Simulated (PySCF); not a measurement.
# ROCCSD(T)/STO-3G run of AlHSCl (SMILES [SH][Al][Cl])

Aim: the vertical doublet–quartet gap of AlHSCl at ROCCSD(T)/STO-3G, from 2 runs. The job is set up through a Python script.

Program for the calculation: PySCF 2.14.0.

8 further runs of the same task are left out: 8 set aside as unsound or not needed.

## (1) The system as given

AlHSCl: 4 atoms, total charge 0, spin state doublet. SMILES: `[SH][Al][Cl]`. The coordinates come from a PBE0-D4/def2-TZVP relaxation.

Bond lengths: S1–Al2 2.193 Å, Al2–Cl3 2.107 Å, S1–H4 1.345 Å. Angles: S1–Al2–Cl3 115.5°, Al2–S1–H4 92.8°.

## (2) A single-point energy at ROCCSD(T)/STO-3G

Input file run.py:

```python
# [SH][Al][Cl]
from pyscf import gto, scf, cc

mol = gto.M(
    atom='''
S      0.831102     1.861191    -1.407279
Al    -0.744741    -0.993807     1.151032
Cl     0.427456    -4.738299     0.474321
H     -0.408937     3.756965    -0.256247
''',
    max_memory=1860,
    charge=0,
    verbose=4,
    unit='bohr',
    basis='sto-3g',
    spin=1,
)

mf = scf.ROHF(mol)
mf.conv_tol = 1e-10
mf.kernel()
if not mf.converged:
    mf = mf.newton().run(mf.mo_coeff, mf.mo_occ)

mycc = cc.CCSD(mf, frozen=15)
mycc.kernel()
e_t = mycc.ccsd_t()
e_tot = mycc.e_tot + e_t
print('Final energy', e_tot)
```

Run with:

```console
$ OMP_NUM_THREADS=1 python run.py
```

The log of the run:

```text
PySCF version 2.14.0

[INPUT] num. atoms = 4
[INPUT] num. electrons = 47
[INPUT] charge = 0
[INPUT] spin (= nelec alpha-beta = 2S) = 1
[INPUT] symmetry False subgroup None
[INPUT] Mole.unit = bohr
[INPUT] Symbol           X                Y                Z      unit          X                Y                Z       unit  Magmom
[INPUT]  1 S      0.439800238350   0.984899862369  -0.744699976206 AA    0.831102000000   1.861191000000  -1.407279000000 Bohr   0.0
[INPUT]  2 Al    -0.394099965238  -0.525900016453   0.609099903440 AA   -0.744741000000  -0.993807000000   1.151032000000 Bohr   0.0
[INPUT]  3 Cl     0.226199973871  -2.507399849325   0.250999863861 AA    0.427456000000  -4.738299000000   0.474321000000 Bohr   0.0
[INPUT]  4 H     -0.216400141102   1.988100260224  -0.135600072767 AA   -0.408937000000   3.756965000000  -0.256247000000 Bohr   0.0

nuclear repulsion = 156.154891657525
number of shells = 16
number of NR pGTOs = 84
number of NR cGTOs = 28
basis = sto-3g
ecp = {}

******** <class 'pyscf.scf.rohf.ROHF'> ********
method = ROHF
initial guess = minao
damping factor = 0
level_shift factor = 0
DIIS = <class 'pyscf.scf.diis.CDIIS'>
diis_start_cycle = 1
diis_space = 8
diis_damp = 0
SCF conv_tol = 1e-10
SCF conv_tol_grad = None
SCF max_cycles = 50
direct_scf = True
direct_scf_tol = 1e-13
num. doubly occ = 23  num. singly occ = 1
Set gradient conv threshold to 1e-05
init E= -1086.72080463708
  HOMO = -0.105608658025883  LUMO = 0.195788896258244  gap/eV = 8.20145
cycle= 1 E= -1087.36119391597  delta_E= -0.64  |g|= 0.314  |ddm|= 1.84
  HOMO = -0.0517382284460471  LUMO = 0.260629950103398  gap/eV = 8.49997
cycle= 2 E= -1087.42002704063  delta_E= -0.0588  |g|= 0.0897  |ddm|= 0.74
  HOMO = -0.0107078023972863  LUMO = 0.306861658701415  gap/eV = 8.64151
cycle= 3 E= -1087.42870404468  delta_E= -0.00868  |g|= 0.029  |ddm|= 0.233
  HOMO = -0.0182920991993373  LUMO = 0.300274758634843  gap/eV = 8.66865
cycle= 4 E= -1087.43030142213  delta_E= -0.0016  |g|= 0.00792  |ddm|= 0.122
  HOMO = -0.019651859913199  LUMO = 0.299479863779428  gap/eV = 8.68402
cycle= 5 E= -1087.43047818146  delta_E= -0.000177  |g|= 0.000869  |ddm|= 0.0545
  HOMO = -0.0196747896340063  LUMO = 0.29961131098254  gap/eV = 8.68822
cycle= 6 E= -1087.43047886605  delta_E= -6.85e-07  |g|= 0.000209  |ddm|= 0.00203
  HOMO = -0.019701895925771  LUMO = 0.29955176057275  gap/eV = 8.68733
cycle= 7 E= -1087.43047894422  delta_E= -7.82e-08  |g|= 5.93e-05  |ddm|= 0.00104
  HOMO = -0.0197152190740455  LUMO = 0.299549491836366  gap/eV = 8.68764
cycle= 8 E= -1087.43047894904  delta_E= -4.82e-09  |g|= 9.38e-06  |ddm|= 0.000213
  HOMO = -0.0197150658996275  LUMO = 0.299548216085888  gap/eV = 8.68760
cycle= 9 E= -1087.43047894915  delta_E= -1.12e-10  |g|= 1.51e-06  |ddm|= 3.09e-05
  HOMO = -0.0197156570414916  LUMO = 0.299547707998088  gap/eV = 8.68760
cycle= 10 E= -1087.43047894915  delta_E= -5e-12  |g|= 2.69e-07  |ddm|= 6.13e-06
  HOMO = -0.0197156316942679  LUMO = 0.299547709612505  gap/eV = 8.68760
Extra cycle  E= -1087.43047894915  delta_E= 1.14e-12  |g|= 1.09e-07  |ddm|= 5.95e-07
converged SCF energy = -1087.43047894915

WARN: RCCSD method does not support ROHF method. ROHF object is converted to UHF object and UCCSD method is called.

******** <class 'pyscf.cc.uccsd.UCCSD'> ********
CC2 = 0
CCSD nocc = (np.int64(9), np.int64(8)), nmo = (13, 13)
frozen orbitals 15
max_cycle = 50
direct = 0
conv_tol = 1e-07
conv_tol_normt = 1e-06
diis_space = 6
diis_start_cycle = 0
diis_start_energy_diff = 1e+09
Init t2, MP2 energy = -0.0414001682129427
Init E_corr(UCCSD) = -0.0421955874081853
cycle = 1  E_corr(UCCSD) = -0.0516181091980564  dE = -0.00942252179  norm(t1,t2) = 0.0649486
cycle = 2  E_corr(UCCSD) = -0.055922647383391  dE = -0.00430453819  norm(t1,t2) = 0.0277915
cycle = 3  E_corr(UCCSD) = -0.0588494808779076  dE = -0.00292683349  norm(t1,t2) = 0.0159461
cycle = 4  E_corr(UCCSD) = -0.0591710464085565  dE = -0.000321565531  norm(t1,t2) = 0.00482556
cycle = 5  E_corr(UCCSD) = -0.0590867641482029  dE = 8.42822604e-05  norm(t1,t2) = 0.00263836
cycle = 6  E_corr(UCCSD) = -0.0591149366551011  dE = -2.81725069e-05  norm(t1,t2) = 0.000624746
cycle = 7  E_corr(UCCSD) = -0.0591142697246127  dE = 6.66930488e-07  norm(t1,t2) = 0.000222063
cycle = 8  E_corr(UCCSD) = -0.0591155605235008  dE = -1.29079889e-06  norm(t1,t2) = 0.00010005
cycle = 9  E_corr(UCCSD) = -0.0591154156946319  dE = 1.44828869e-07  norm(t1,t2) = 4.11429e-05
cycle = 10  E_corr(UCCSD) = -0.0591156979469892  dE = -2.82252357e-07  norm(t1,t2) = 1.09377e-05
cycle = 11  E_corr(UCCSD) = -0.0591156832953822  dE = 1.46516069e-08  norm(t1,t2) = 4.41263e-06
cycle = 12  E_corr(UCCSD) = -0.0591156213295375  dE = 6.19658448e-08  norm(t1,t2) = 2.23456e-06
cycle = 13  E_corr(UCCSD) = -0.0591155531718002  dE = 6.81577373e-08  norm(t1,t2) = 1.19188e-06
cycle = 14  E_corr(UCCSD) = -0.0591155409430123  dE = 1.22287879e-08  norm(t1,t2) = 5.36714e-07
UCCSD converged
E(UCCSD) = -1087.489594490097  E_corr = -0.05911554094301229
UCCSD(T) correction = -0.00167563444219741
Final energy -1087.4912701245387
```

Wall time 0.82 s (1 thread of Arm Neoverse V2, shared host); peak memory 0.12 GiB.

## (3) The quartet at the same level

Input file job.py:

```python
from pyscf import gto, cc

molecule = gto.M(
    atom=[
    ('S', (0.439800, 0.984900, -0.744700)),
    ('Al', (-0.394100, -0.525900, 0.609100)),
    ('Cl', (0.226200, -2.507400, 0.251000)),
    ('H', (-0.216400, 1.988100, -0.135600)),
],
    spin=3,
    basis='sto-3g',
    verbose=4,
    max_memory=1860,
)

myscf = molecule.ROHF()
myscf.conv_tol = 1e-10
myscf.kernel()
if not myscf.converged:
    myscf = myscf.newton().run(myscf.mo_coeff, myscf.mo_occ)

mycc = cc.CCSD(myscf, frozen=15)
mycc.kernel()
e_t = mycc.ccsd_t()
etot = mycc.e_tot + e_t
print('E = %.10f Eh' % etot)
```

Run with:

```console
$ OMP_NUM_THREADS=1 python job.py
```

The log of the run:

```text
PySCF version 2.14.0

[INPUT] num. atoms = 4
[INPUT] num. electrons = 47
[INPUT] charge = 0
[INPUT] spin (= nelec alpha-beta = 2S) = 3
[INPUT] symmetry False subgroup None
[INPUT] Mole.unit = angstrom
[INPUT] Symbol           X                Y                Z      unit          X                Y                Z       unit  Magmom
[INPUT]  1 S      0.439800000000   0.984900000000  -0.744700000000 AA    0.831101549584   1.861191260084  -1.407279044964 Bohr   0.0
[INPUT]  2 Al    -0.394100000000  -0.525900000000   0.609100000000 AA   -0.744741065691  -0.993806968909   1.151032182473 Bohr   0.0
[INPUT]  3 Cl     0.226200000000  -2.507400000000   0.251000000000 AA    0.427456049377  -4.738299284734   0.474321257266 Bohr   0.0
[INPUT]  4 H     -0.216400000000   1.988100000000  -0.135600000000 AA   -0.408936733356   3.756964508248  -0.256246862491 Bohr   0.0

nuclear repulsion = 156.154884413321
number of shells = 16
number of NR pGTOs = 84
number of NR cGTOs = 28
basis = sto-3g
ecp = {}

[... 45 lines left out ...]
converged SCF energy = -1087.22994690251
[... 1 line left out ...]
WARN: RCCSD method does not support ROHF method. ROHF object is converted to UHF object and UCCSD method is called.
[... 12 lines left out ...]
Init t2, MP2 energy = -0.0257198321952869
[... 17 lines left out ...]
UCCSD converged
[... 2 lines left out ...]
E = -1087.2689607609 Eh
```

It took 0.74 s on 1 thread of Arm Neoverse V2, shared host; peak memory 0.12 GiB.

## (4) What came out

At ROCCSD(T)/STO-3G, 15 core orbitals frozen:

| quantity | value |
| --- | --- |
| doublet: total energy | -1087.49127 Eh |
| doublet: dipole moment (Hartree–Fock density) | 4.58 D |
| doublet: correlation energy (15 core orbitals frozen) | -60.8 mEh |
| doublet: (T) correction | -1.68 mEh |
| doublet: ⟨S²⟩ of the reference determinant | 0.750 |
| doublet: T1 diagnostic | 0.018 |
| quartet: total energy | -1087.26896 Eh |
| quartet: dipole moment (Hartree–Fock density) | 8.07 D |
| quartet: correlation energy (15 core orbitals frozen) | -39.0 mEh |
| quartet: (T) correction | -0.34 mEh |
| quartet: ⟨S²⟩ of the reference determinant | 3.750 |
| quartet: T1 diagnostic | 0.009 |
| vertical energy of the quartet above the doublet | 6.049 eV |

In words: At this shape the quartet lies 6.05 eV (140 kcal/mol) above the doublet. In a minimal basis such a difference can be off by several eV, whatever the method. The triples (doublet) make up 2.8 % of the correlation energy. Mulliken charges (quartet) of the mean-field density run from -0.59 on Cl3 to +0.32 on Al2. The triples (quartet) make up 0.9 % of the correlation energy.
